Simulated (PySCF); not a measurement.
Compound: C3H3N.
Bonds: C1–N2 (triple), N2–C3, C3–C4 (double). Hydrogens: H5 on C3; H6, H7 on C4.

The geometry is computed with GFN2-xTB (gas phase).

(1) What internal coordinates does the optimisation give?

## Answers

(1) 
```csv
bond,length (Å),order
C1≡N2,1.167,triple
N2–C3,1.355,single
C3=C4,1.325,double
C3–H5,1.083,single
C4–H6,1.075,single
C4–H7,1.077,single
```

Orders are formal, as drawn. A selection of angles:
```csv
angle,degrees
C1–N2–C3,179.4
N2–C3–C4,122.7
N2–C3–H5,114.1
C4–C3–H5,123.1
C3–C4–H6,121.1
C3–C4–H7,121.5
H6–C4–H7,117.4
```

The 4 heavy atoms lie in one plane (0.000 Å rms). The 2 C–N bonds span 1.167 Å (C1≡N2, drawn triple) to 1.355 Å (N2–C3, drawn single), a spread of 0.188 Å.

Point group: Cs (tolerance 0.08 Å). No GFN2-xTB frequencies stand behind this structure, so it isn't proved a minimum.

The TDDFT PBE0/def2-SVPD run behind this (7 atoms in its input) needed 4.4 s (wall time) on one thread (processor not recorded).
